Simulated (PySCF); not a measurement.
# One shape, several levels: H2S (hydrogen sulfide)

Aim: a comparison of 6 runs (MP2/SBKJC, CCSDT(Q)/SBKJC, CCSDT/SBKJC, CISD/SBKJC, CCSD(T)/SBKJC, FCI/SBKJC) of H2S (hydrogen sulfide). The job is set up through a Python script.

The results are computed with PySCF 2.14.0.

8 further runs of the same task are left out: 8 set aside as unsound or not needed.

### 1 The structure to begin with

The species is H2S (3 atoms), meant as a singlet with charge 0. SMILES: `S`. The S1–H3 distance was set to 3.756 Å, away from the relaxed value. At this shape a bond of the SMILES string is far longer than usual.

Bond lengths: S1–H2 1.341 Å.

### 2 The energy at MP2/SBKJC (core potential) (run 1)

job.py reads:

```python
from pyscf import gto, mp

mol = gto.Mole()
mol.atom = '''
S      4.640190     0.954472     2.672522
H      3.888835     3.370109     2.518510
H     -1.121363    -1.355123    -0.767796
'''
mol.basis = 'sbkjc'
mol.verbose = 3
mol.ecp = {'S': 'sbkjc'}
mol.max_memory = 1860
mol.charge = 0
mol.unit = 'bohr'
mol.build()

mf = mol.RHF()
mf.conv_tol = 1e-10
mf.kernel()
if not mf.converged:
    mf = mf.newton().run(mf.mo_coeff, mf.mo_occ)

pt = mp.MP2(mf).run()
energy = pt.e_tot
print('Final energy', energy)
```

Command:

```sh
$ OMP_NUM_THREADS=1 python job.py
```

What it wrote:

```text
converged SCF energy = -10.7922859914211
E(RMP2) = -10.9392951669523  E_corr = -0.147009175531148
E(SCS-RMP2) = -10.9608377188398  E_corr = -0.168551727418641
Final energy -10.939295166952263
```

Run time: 0.7 s. Hardware: 1 thread of Arm Neoverse V1, shared host; peak memory 0.12 GiB.

### 3 The energy at CCSDT(Q)/SBKJC (core potential) (run 2)

input.py reads:

```python
from pyscf import gto, cc

system = gto.Mole()
system.atom = [
    ('S', (2.455483, 0.505085, 1.414238)),
    ('H', (2.057883, 1.783385, 1.332738)),
    ('H', (-0.593400, -0.717100, -0.406300)),
]
system.verbose = 3
system.max_memory = 1860
system.basis = 'sbkjc'
system.ecp = {'S': 'sbkjc'}
system.build()

myscf = system.RHF()
myscf.conv_tol = 1e-10
myscf.kernel()
if not myscf.converged:
    myscf = myscf.newton().run(myscf.mo_coeff, myscf.mo_occ)

mycc = cc.CCSDT(myscf)
mycc.kernel()
e_bracket, e_q = mycc.ccsdt_q()
e_tot = mycc.e_tot + e_q
print('E(%s) = %.9f' % ('CCSDT(Q)', e_tot))
```

Command:

```sh
$ OMP_NUM_THREADS=1 python input.py
```

What it wrote:

```text
converged SCF energy = -10.7922859706558
_make_eris_incore_RCCSDT

WARN: A large `blksize` is being used, which may cause large memory consumption
      for storing contraction intermediates. If memory is sufficient, consider using
      `pyscf.cc.rccsdt_highm.RCCSDT` instead.

WARN: A large `blksize_oovv` is being used, which may cause large memory consumption
      for storing contraction intermediates. If memory is sufficient, consider using
      `pyscf.cc.rccsdt_highm.RCCSDT` instead.

WARN: A large `blksize_oooo` is being used, which may cause large memory consumption
      for storing contraction intermediates. If memory is sufficient, consider using
      `pyscf.cc.rccsdt_highm.RCCSDT` instead.

RCCSDT converged
E(RCCSDT) = -11.00316603728713   E_corr = -0.2108800666313681
E_corr(same-spin) = -0.0031525362304776
E_corr(oppo-spin) = -0.207727530400891
_make_eris_incore_RCCSDT
E(CCSDT(Q)) = -11.003341392
```

Wall time 1.3 s (1 thread of Arm Neoverse V1, shared host); peak memory 0.12 GiB.

Runs 3 to 5 aren't shown in full; the table further down has their settings and results.

### 4 A single-point energy at FCI/SBKJC (core potential) (run 6)

calc.py reads:

```python
from pyscf import gto, scf, mcscf
from pyscf import fci

mol = gto.M(
    atom='''
S        2.455483       0.505085       1.414238
H        2.057883       1.783385       1.332738
H       -0.593400      -0.717100      -0.406300
''',
    verbose=3,
    basis='sbkjc',
    max_memory=1860,
    spin=0,
    ecp={'S': 'sbkjc'},
)

mf = scf.RHF(mol)
mf.conv_tol = 1e-10
mf.kernel()
if not mf.converged:
    mf = mf.newton().run(mf.mo_coeff, mf.mo_occ)

cas = mcscf.CASCI(mf, mf.mo_coeff.shape[-1] - 0, (mol.nelec[0] - 0, mol.nelec[1] - 0))  # full CI above the frozen core
cas.fcisolver = fci.direct_spin0.FCI(mol)  # even spin states alone
cas.kernel()
print('<S^2> = %.4f' % cas.fcisolver.spin_square(cas.ci, cas.ncas, cas.nelecas)[0])
energy = cas.e_tot
print(f'total energy: {energy:.8f} hartree')
```

Command:

```sh
$ OMP_NUM_THREADS=1 python calc.py
```

What it wrote:

```text
converged SCF energy = -10.7922859706558
CASCI E = -11.0033053148425  E(CI) = -14.3471515480277  S^2 = 0.0000000
<S^2> = 0.0000
total energy: -11.00330531 hartree
```

Run time: 3.9 s. Hardware: 1 thread of Arm Neoverse V1, shared host; peak memory 0.17 GiB.

### 5 Overview of the runs

```csv
run,level,energy (Eh),dipole moment (D) of the reference,HOMO energy (eV),LUMO energy (eV),wall time
1,MP2/SBKJC (core potential),-10.939295,2.44,-8.42,-3.75,0.7 s
2,CCSDT(Q)/SBKJC (core potential),-11.003341,2.44,-8.42,-3.75,1.3 s
3,CCSDT/SBKJC (core potential),-11.003166,2.44,-8.42,-3.75,0.84 s
4,CISD/SBKJC (core potential),-10.983385,2.44,-8.42,-3.75,0.62 s
5,CCSD(T)/SBKJC (core potential),-11.005122,2.44,-8.42,-3.75,0.7 s
6,FCI/SBKJC (core potential),-11.003305,2.44,-8.42,-3.75,3.9 s
```

### 6 Results

```
                                    quantity         value
                         run 6: total energy  -11.00331 Eh
 run 6: dipole moment (Hartree–Fock density)        2.44 D
  run 6: HOMO energy (Hartree–Fock orbitals)      -8.42 eV
  run 6: LUMO energy (Hartree–Fock orbitals)      -3.75 eV
run 6: HOMO–LUMO gap (Hartree–Fock orbitals)       4.67 eV
                   run 6: correlation energy    -211.0 mEh
```

In words: Against full CI in this basis: MP2 +64.0 mEh; CCSDT(Q) -0.0 mEh; CCSDT +0.1 mEh; CISD +19.9 mEh; CCSD(T) -1.8 mEh. In run 5 the T1 diagnostic is large, so a single reference may not serve. In runs 1, 4, 5 a closed-shell determinant meets a far-stretched bond, which it describes badly. All runs together took 8 s, the longest 3.9 s.
